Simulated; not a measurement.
**BH5OSi: harmonic frequencies at the relaxed geometry in Python**

At which frequencies does BH5OSi vibrate? A script is to give harmonic frequencies at the relaxed geometry; the system is BH5OSi. SMILES: BO[SiH3].

Computed with the Python package of the program. Level of theory: r2SCAN/def2-SVP.

## Step 1: The system

Bond lengths: B1–O2 1.415 Å, O2–Si3 1.698 Å, B1–H4 1.186 Å, B1–H5 1.179 Å, Si3–H6 1.466 Å, Si3–H7 1.527 Å, Si3–H8 1.466 Å. Angles: B1–O2–Si3 104.6°, O2–B1–H4 121.3°, O2–B1–H5 124.6°, H4–B1–H5 113.9°, O2–Si3–H6 112.0°, O2–Si3–H7 110.3°, O2–Si3–H8 110.2°, H6–Si3–H7 108.9°, H6–Si3–H8 110.4°, H7–Si3–H8 104.7°.

No structure file is read: the coordinates are typed or built in the script.

## Step 2: Script

The input, bh5osi_freq.py:

```python
"""Harmonic frequencies of BH5OSi at its relaxed geometry."""

import argparse
import itertools

import dft as az
from ase import Atoms
from ase.data import atomic_numbers, covalent_radii
from ase.thermochemistry import IdealGasThermo
import numpy as np

parser = argparse.ArgumentParser(description="Harmonic frequencies of BH5OSi at its relaxed geometry.")
parser.add_argument("--basis-set", required=True, help="Gaussian basis set")
parser.add_argument("--functional", default="r2scan", help="exchange-correlation functional")
args = parser.parse_args()

GEOMETRY = """
B    -0.36600    0.73320   -1.14150
O    -0.30280   -0.64530   -0.82900
Si    0.24130   -0.69560    0.77880
H    -1.36120    1.35680   -0.97730
H     0.49430    1.33930   -1.67300
H    -0.68610   -0.02420    1.69360
H     1.61430   -0.03730    0.89500
H     0.45840   -2.08410    1.19750
"""

molecule = az.Crystal.molecule()
for line in GEOMETRY.strip().splitlines():
    symbol, *xyz = line.split()
    molecule = molecule.atom(symbol, [float(v) for v in xyz])

model = molecule.calculation()
model = model.basis(gaussian=args.basis_set)
model = model.functional(args.functional)
symbols = [site.symbol for site in molecule.cartesian_sites]
start = np.array([site.position_ang for site in molecule.cartesian_sites], dtype=float)
summary = model.relax(force_tolerance=0.003, max_steps=100).run(threads=1, pin="off").report
end = np.array(summary["positions_ang"])

# pairs closer than 1.2 times the sum of covalent radii, before or after
radius = [covalent_radii[atomic_numbers[s]] for s in symbols]
span = lambda where, i, j: np.linalg.norm(where[i] - where[j])
bonded = [(i, j) for i, j in itertools.combinations(range(len(symbols)), 2) if min(span(start, i, j), span(end, i, j)) < 1.2 * (radius[i] + radius[j])]
print("pair        before    after (A)")
for i, j in bonded:
    print(f"{symbols[i]}{i}-{symbols[j]}{j}".ljust(10), f"{span(start, i, j):8.4f} {span(end, i, j):8.4f}")

# frequencies need a stationary point, so they are taken at the relaxed geometry
minimum = az.Crystal.molecule()
for symbol, place in zip(symbols, end):
    minimum = minimum.atom(symbol, place.tolist())
vibrating = minimum.calculation()
vibrating = vibrating.basis(gaussian=args.basis_set)
vibrating = vibrating.functional(args.functional)
vibrating = vibrating.phonons(temperatures=(298.15, 498.15, 100))
vib = vibrating.run(threads=1, pin="off").report["vibrations"]
sums = vib["harmonic_sums"]
modes = [m["omega_inv_cm"] for m in sums["modes_at_gamma"] if m["rigid_motion"] == "no"]
print("frequencies (1/cm):", " ".join(f"{w:.0f}" for w in modes))
print("imaginary modes:", sum(w < 0 for w in modes), " zero-point energy:", round(sums["zero_point_energy_ev"], 4), "eV")
# rigid rotor and ideal gas, symmetry number taken as one
gas = IdealGasThermo(vib_energies=[w / 8065.544 for w in modes if w > 0], geometry="linear" if len(modes) == 3 * len(symbols) - 5 else "nonlinear",
                     atoms=Atoms(symbols, positions=end), symmetrynumber=1, spin=0.0)
print(f"H(298 K) - E = {gas.get_enthalpy(298.15, verbose=False):.4f} eV")
print(f"S(298 K, 1 bar) = {96485.33 * gas.get_entropy(298.15, 1e5, verbose=False):.1f} J/(mol K) with symmetry number 1")
```

## Step 3: What the engine is handed

The package turns the script's settings into the engine's input (first run):

```yaml
crystal:
  periodic: [false, false, false]
  atoms:
    - { symbol: B, position_ang: [-0.366, 0.7332, -1.1415] }
    - { symbol: O, position_ang: [-0.3028, -0.6453, -0.829] }
    - { symbol: Si, position_ang: [0.2413, -0.6956, 0.7788] }
    - { symbol: H, position_ang: [-1.3612, 1.3568, -0.9773] }
    - { symbol: H, position_ang: [0.4943, 1.3393, -1.673] }
    - { symbol: H, position_ang: [-0.6861, -0.0242, 1.6936] }
    - { symbol: H, position_ang: [1.6143, -0.0373, 0.895] }
    - { symbol: H, position_ang: [0.4584, -2.0841, 1.1975] }
basis:
  gaussian:
    orbitals: def2-SVP
hamiltonian:
  xc: r2scan
relax:
  f_tol: 0.003
  max_steps: 100
```

## Step 4: The run

On the command line:

```bash
python bh5osi_freq.py --basis-set def2-SVP
```

Log:

```text
pair        before    after (A)
B0-O1        1.4149   1.3507
B0-H3        1.1859   1.2165
B0-H4        1.1790   1.2103
O1-Si2       1.6981   1.6841
Si2-H5       1.4655   1.4919
Si2-H6       1.5271   1.4873
Si2-H7       1.4664   1.4873
frequencies (1/cm): 91 198 282 710 732 739 944 950 967 1018 1063 1222 1391 2234 2260 2262 2520 2628
imaginary modes: 0  zero-point energy: 1.3769 eV
H(298 K) - E = 1.5419 eV
S(298 K, 1 bar) = 292.7 J/(mol K) with symmetry number 1
```

Run time: 2.3 min. Hardware: 1 thread of Arm Neoverse V1, shared host; peak memory 0.26 GiB.

## Step 5: Inputs of later runs

The engine's inputs for the other runs:

Run 2, against run 1:

```diff
@@ -4,8 +4,8 @@
-    - { symbol: B, position_ang: [-0.366, 0.7332, -1.1415] }
-    - { symbol: O, position_ang: [-0.3028, -0.6453, -0.829] }
-    - { symbol: Si, position_ang: [0.2413, -0.6956, 0.7788] }
-    - { symbol: H, position_ang: [-1.3612, 1.3568, -0.9773] }
-    - { symbol: H, position_ang: [0.4943, 1.3393, -1.673] }
-    - { symbol: H, position_ang: [-0.6861, -0.0242, 1.6936] }
-    - { symbol: H, position_ang: [1.6143, -0.0373, 0.895] }
-    - { symbol: H, position_ang: [0.4584, -2.0841, 1.1975] }
+    - { symbol: B, position_ang: [-0.3720878512131046, 0.8161754258240764, -1.30148741561851] }
+    - { symbol: O, position_ang: [0.4338970041183061, -0.02209482436079646, -0.6144297992722438] }
+    - { symbol: Si, position_ang: [0.37095550059667, -0.6627502399091857, 0.941771511757833] }
+    - { symbol: H, position_ang: [-1.3791470601243796, 1.2584605735582917, -0.7816844254145123] }
+    - { symbol: H, position_ang: [-0.056688994508196984, 1.1034915809125447, -2.434121997878331] }
+    - { symbol: H, position_ang: [-0.8421320242608334, -0.16492214670518274, 1.6534477894890605] }
+    - { symbol: H, position_ang: [1.604354824053788, -0.24073186911590694, 1.6578476283597687] }
+    - { symbol: H, position_ang: [0.33304860133775055, -2.144828500203842, 0.822756708576937] }
@@ -17,3 +17,5 @@
-relax:
-  f_tol: 0.003
-  max_steps: 100
+phonons:
+  temperatures:
+    t_min: 298.15
+    t_max: 498.15
+    t_step: 100.0
```

## Step 6: Run by run

From the records of these 2 runs:

| run | kind of run | energy from run 2 (eV) | SCF cycles in all | CPU time (s) |
| --- | --- | --- | --- | --- |
| 1 | relaxation | 0.0000 | 152 | 56 |
| 2 | phonons | 0.0000 | 302 | 81 |

## Step 7: The relaxation of run 1, step by step

Step by step:

```
step  E - E(step 1) (eV)  largest force component (eV/Å)
   1              0.0000                          2.1376
   2             -0.1682                          1.4118
   3             -0.2844                          0.8745
   4             -0.4301                          0.5257
   5             -0.5089                          0.5809
   6             -0.5767                          0.1856
   7             -0.6194                          0.2927
   8             -0.6474                          0.4746
   9             -0.6871                          0.1784
  10             -0.7016                          0.1251
  11             -0.7092                          0.0377
  12             -0.7103                          0.0394
  13             -0.7115                          0.0080
  14             -0.7116                          0.0037
  15             -0.7116                          0.0198
  16             -0.7114                          0.0636
  17             -0.7116                          0.0069
  18             -0.7116                          0.0003
```

Step 1 is the start. Step 16 was tried and not accepted.

Before: Bond lengths: B1–O2 1.415 Å, O2–Si3 1.698 Å, B1–H4 1.186 Å, B1–H5 1.179 Å, Si3–H6 1.466 Å, Si3–H7 1.527 Å, Si3–H8 1.466 Å. Angles: B1–O2–Si3 104.6°, O2–B1–H4 121.3°, O2–B1–H5 124.6°, H4–B1–H5 113.9°, O2–Si3–H6 112.0°, O2–Si3–H7 110.3°, O2–Si3–H8 110.2°, H6–Si3–H7 108.9°, H6–Si3–H8 110.4°, H7–Si3–H8 104.7°.

After: Bond lengths: B1–O2 1.351 Å, O2–Si3 1.684 Å, B1–H4 1.217 Å, B1–H5 1.210 Å, Si3–H6 1.492 Å, Si3–H7 1.487 Å, Si3–H8 1.487 Å. Angles: B1–O2–Si3 133.1°, O2–B1–H4 120.1°, O2–B1–H5 117.9°, H4–B1–H5 122.0°, O2–Si3–H6 110.1°, O2–Si3–H7 107.8°, O2–Si3–H8 107.8°, H6–Si3–H7 110.5°, H6–Si3–H8 110.5°, H7–Si3–H8 110.0°.

## Step 8: Vibrations

Frequencies (cm⁻¹; negative: imaginary): 91, 198, 282, 710, 732, 739, 944, 950, 967, 1018, 1063, 1222, 1391, 2234, 2260, 2262, 2520, 2628.

## Step 9: Results

| quantity | value |
| --- | --- |
| runs compared | 2 |
| moves of the relaxation of run 1 | 16 |
| energy gained in run 1 | 0.712 eV |
| last largest force component of run 1 | 0.0003 eV/Å |
| highest frequency | 2628 cm⁻¹ |
| imaginary modes | 0 |
| zero-point energy | 1.377 eV |

What this shows: Run 1: The relaxation took 16 moves; the largest shift is 0.989 Å, of atom 2 (O). So large a move can change the bonding: the results belong to the relaxed structure. All frequencies are real, so the geometry is a minimum. The values are harmonic; measured fundamentals also hold anharmonic shifts, mostly downward for stretches. The frequencies are harmonic and unscaled, in a modest basis. The entropy takes a symmetry number of 1; a symmetric molecule's is lower by R ln(sigma).
